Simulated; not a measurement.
**Relaxing TaAu₃**

Method: DFT PBE, scalar-relativistic, plane waves, PAW. Cutoff 420 eV, Γ-centred k mesh, Gaussian smearing, no spin polarisation in the final step.

TaAu₃ was placed on the anti-Li3N structure type (P6/mmm, No. 191), with Ta in place of N, Au in place of Li, at a guessed volume.

```
Ta Au
1.0
     4.35090    0.00000    0.00000
    -2.17545    3.76799    0.00000
     0.00000    0.00000    4.59193
Ta Au
1 3
Direct
  0.00000 0.00000 0.00000
  0.00000 0.00000 0.50000
  0.33333 0.66667 0.00000
  0.66667 0.33333 0.00000
```

Cell and atoms relax at zero pressure; the relaxation can't lower the symmetry of the start. After a coarse first stage the cell is made exact in the group found at 0.06 Å.

The zero of energy is the elements' standard structures at the same level; no fitted shifts are applied.

**Question.** Which crystal results?

**Answer.** It keeps P6/mmm (No. 191). The result has the Li3N structure. Conventional cell: a = 4.777 Å, c = 5.237 Å. Ta is coordinated by 8 Au at 2.62–2.76 Å; around Au on Wyckoff site b (1 atom of the primitive cell) lie 2 Ta at 2.62 Å; Au on Wyckoff site c (2 atoms of the primitive cell) is coordinated by 3 Au at 2.76 Å and 3 Ta at 2.76 Å.

```
Ta Au
1.0
     4.77743    0.00000    0.00000
    -2.38871    4.13737    0.00000
     0.00000    0.00000    5.23686
Ta Au
1 3
Direct
  0.00000 0.00000 0.00000
  0.00000 0.00000 0.50000
  0.33333 0.66667 0.00000
  0.66667 0.33333 0.00000
```

**Question.** What are its volume, energy, density and gap?

**Answer.** The volume per atom is 25.88 Å³ and the density is 12.38 g/cm³. The energy over the elements is 0.46 eV/atom and the gap on the 12×12×10 mesh is 0 eV (a metal).

The final run used a 12×12×10 mesh on its 4-atom cell and 0.10 eV smearing. The k mesh leaves about 4 meV/atom of noise in metals. Spin–orbit coupling is left out. Symmetry constrained the relaxation, so the result can be a saddle point.

Cost: 3 runs of about 2.2 core-minutes in all, on Intel Xeon Platinum 8488C (Sapphire Rapids) (shared hosts).